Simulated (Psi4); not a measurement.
# C2H2F4 (SMILES FCC(F)(F)F) at CAM-B3LYP/cc-pVDZ

What is the vertical singlet–triplet gap of C2H2F4 at CAM-B3LYP/cc-pVDZ? 

The calculation is run with Psi4 1.11.

2 further runs of the same task are left out: 2 set aside as unsound or not needed.

**1. The structure to begin with**

The species is C2H2F4 (8 atoms), meant as a singlet with charge 0. As SMILES, `FCC(F)(F)F`. The shape is that of a PBE0-D4/def2-TZVP optimisation.

Bond lengths: F1–C2 1.364 Å, C2–C3 1.514 Å, C3–F4 1.332 Å, C3–F5 1.339 Å, C3–F6 1.332 Å, C2–H7 1.092 Å, C2–H8 1.092 Å. Some angles: F1–C2–C3 109.8°, C2–C3–F4 111.9°, C2–C3–F5 108.9°, C2–C3–F6 111.9°, F4–C3–F5 108.1°, F4–C3–F6 107.9°, F5–C3–F6 108.1°, F1–C2–H7 109.7°, F1–C2–H8 109.7°, C3–C2–H7 108.6°.

**2. The energy at CAM-B3LYP/cc-pVDZ**

Contents of c2h2f4.xyz:

```xyz
8
C2H2F4
F     -0.224600    -1.506500     0.915200
C     -0.211200    -0.737800    -0.211700
C      0.211200     0.674300     0.135500
F      1.434400     0.711300     0.662400
F      0.217100     1.411800    -0.982100
F     -0.624600     1.243600     1.002900
H      0.502000    -1.148600    -0.930100
H     -1.212300    -0.705100    -0.647900
```

Contents of run.py:

```python
import psi4

psi4.set_memory(1600000000)
psi4.set_num_threads(1)
psi4.set_output_file('psi4.out', False)

with open('c2h2f4.xyz') as f:
    atoms = ''.join(f.readlines()[2:])
mol = psi4.geometry('0 1\n' + atoms + 'symmetry c1\nno_reorient\nno_com')

psi4.set_options({
    'basis': 'cc-pVDZ',
    'puream': True,
    'e_convergence': 1e-09,
    'd_convergence': 1e-08,
    'scf_type': 'pk',
    'dft_radial_points': 99,
    'dft_spherical_points': 590,
})

e, wfn = psi4.energy("cam-b3lyp", molecule=mol, return_wfn=True)
psi4.oeprop(wfn, "MAYER_INDICES", "LOWDIN_CHARGES", "QUADRUPOLE", title="CAM-B3LYP")
print(f'total energy {e:.8f} hartree = {e * 27.211386:.5f} eV')
```

Run with:

```console
$ python run.py
```

psi4.out:

```text
[...]
  Running in c1 symmetry.
[...]
  Nuclear repulsion =  273.039960987056872
[...]
  Multiplicity = 1
[...]
  Nalpha       = 25
  Nbeta        = 25
[...]
    Number of basis functions: 94
[...]
   @RKS iter   1:  -476.57347060207701   -2.96357e-01   5.70153e-03 DIIS/ADIIS
[...]
   @RKS iter  11:  -476.67507154976988   -2.07478e-11   9.21005e-09 DIIS
[...]
    Orbital Energies [Eh]
    ---------------------
    Doubly Occupied:
       1A    -24.812669     2A    -24.809639     3A    -24.809610
       4A    -24.778821     5A    -10.510759     6A    -10.366418
       7A     -1.410228     8A     -1.317986     9A     -1.315470
      10A     -1.302750    11A     -0.870470    12A     -0.755510
      13A     -0.677618    14A     -0.676967    15A     -0.654437
      16A     -0.587431    17A     -0.586508    18A     -0.543624
      19A     -0.542748    20A     -0.515197    21A     -0.502205
      22A     -0.501247    23A     -0.482816    24A     -0.436133
      25A     -0.425702
[...]
  @RKS Final Energy:  -476.67507154976988
   => Energetics <=
    Nuclear Repulsion Energy =            273.0399609870568725
    One-Electron Energy =               -1203.8247469637349241
    Two-Electron Energy =                 493.7304350864886260
    DFT Exchange-Correlation Energy =     -39.6207206595805062
    Empirical Dispersion Energy =           0.0000000000000000
    VV10 Nonlocal Energy =                  0.0000000000000000
    Total Energy =                       -476.6750715497698820
[...]
 Multipole Moments:
 ------------------------------------------------------------------------------------
     Multipole            Electronic (a.u.)      Nuclear  (a.u.)        Total (a.u.)
 ------------------------------------------------------------------------------------
 L = 1.  Multiply by 2.5417464519 to convert [e a0] to [Debye]
 Dipole X            :        -12.4899853           12.3028730           -0.1871123
 Dipole Y            :        -27.7314041           27.4144459           -0.3169582
 Dipole Z            :        -23.9768564           23.3388735           -0.6379828
 Magnitude           :                                                    0.7365430
 L = 2.  Multiply by 1.3450342976 to convert [e a0^2] to [Debye ang]
 Quadrupole XX       :       -113.0630771           89.8615447          -23.2015324
 Quadrupole XY       :        -36.1544305           35.9363011           -0.2181294
[...]
```

On the terminal:

```text
total energy -476.67507155 hartree = -12970.98937 eV
```

Wall time 23 s (1 thread of Intel Xeon Platinum 8488C (Sapphire Rapids), shared host); peak memory 0.98 GiB.

**3. The triplet at the same level**

Contents of job.inp:

```
memory 1600 MB

molecule {
  0 3
  F
  C 1 1.364178
  C 2 1.514264 1 109.80418
  F 3 1.33237 2 111.87985 1 60.62484
  F 3 1.339019 4 108.10307 2 -119.86914
  F 3 1.332309 4 107.85441 5 -116.66945
  H 2 1.092479 1 109.73899 3 119.32752
  H 2 1.092493 7 110.29873 1 -121.01402
  symmetry c1
  no_reorient
  no_com
}

set {
  basis                cc-pVDZ
  reference            uks
  puream               true
  e_convergence        1e-09
  d_convergence        1e-08
  scf_type             pk
  dft_radial_points    99
  dft_spherical_points 590
  maxiter              200
}

energy('cam-b3lyp')
print_variables()
```

Run with:

```console
$ psi4 -n 1 job.inp job.out
```

job.out:

```text
[...]
  Running in c1 symmetry.
[...]
  Nuclear repulsion =  273.039974857593165
[...]
  Multiplicity = 3
[...]
  Nalpha       = 26
  Nbeta        = 24
[...]
    Number of basis functions: 94
[...]
   @UKS iter   1:  -476.20386863335034    7.32451e-02   5.56377e-03 ADIIS/DIIS
[...]
   @UKS iter  22:  -476.31782156737904   -2.39879e-11   9.54155e-09 DIIS
[...]
   @S^2 Observed:                2.004392710E+00
[...]
    Orbital Energies [Eh]
    ---------------------
    Alpha Occupied:
       1A    -24.843128     2A    -24.823334     3A    -24.823319
       4A    -24.816896     5A    -10.536309     6A    -10.355695
       7A     -1.422259     8A     -1.365012     9A     -1.329249
      10A     -1.326730    11A     -0.900040    12A     -0.769590
      13A     -0.696367    14A     -0.690841    15A     -0.685502
      16A     -0.631904    17A     -0.609198    18A     -0.570279
      19A     -0.556272    20A     -0.555377    21A     -0.516380
      22A     -0.513450    23A     -0.492695    24A     -0.470132
      25A     -0.461929    26A     -0.077015
    Alpha Virtual:
[...]
  @UKS Final Energy:  -476.31782156737904
   => Energetics <=
    Nuclear Repulsion Energy =            273.0399748575931653
    One-Electron Energy =               -1202.8875381244445180
    Two-Electron Energy =                 493.0958669882273853
    DFT Exchange-Correlation Energy =     -39.5661252887550887
    Empirical Dispersion Energy =           0.0000000000000000
    VV10 Nonlocal Energy =                  0.0000000000000000
    Total Energy =                       -476.3178215673790419
[...]
 Multipole Moments:
 ------------------------------------------------------------------------------------
     Multipole            Electronic (a.u.)      Nuclear  (a.u.)        Total (a.u.)
 ------------------------------------------------------------------------------------
 L = 1.  Multiply by 2.5417464519 to convert [e a0] to [Debye]
 Dipole X            :          0.0000470           -0.0001862           -0.0001393
 Dipole Y            :         -3.5557773            3.9466939            0.3909166
 Dipole Z            :         -0.1990455            0.4029255            0.2038800
 Magnitude           :                                                    0.4408887
[...]
```

Wall time 54 s (1 thread of Intel Xeon Platinum 8488C (Sapphire Rapids), shared host); peak memory 0.98 GiB.

**4. Outcome**

Level: CAM-B3LYP/cc-pVDZ.

| quantity | value |
| --- | --- |
| singlet: total energy | -476.67507 Eh |
| singlet: dipole moment | 1.87 D |
| singlet: HOMO energy | -11.58 eV |
| singlet: LUMO energy | 2.91 eV |
| singlet: HOMO–LUMO gap | 14.49 eV |
| triplet: total energy | -476.31782 Eh |
| triplet: dipole moment | 1.12 D |
| triplet: HOMO energy (highest over α and β) | -2.10 eV |
| triplet: ⟨S²⟩ | 2.004 |
| vertical energy of the triplet above the singlet | 9.721 eV |

At this shape the triplet lies 9.72 eV (224 kcal/mol) above the singlet.
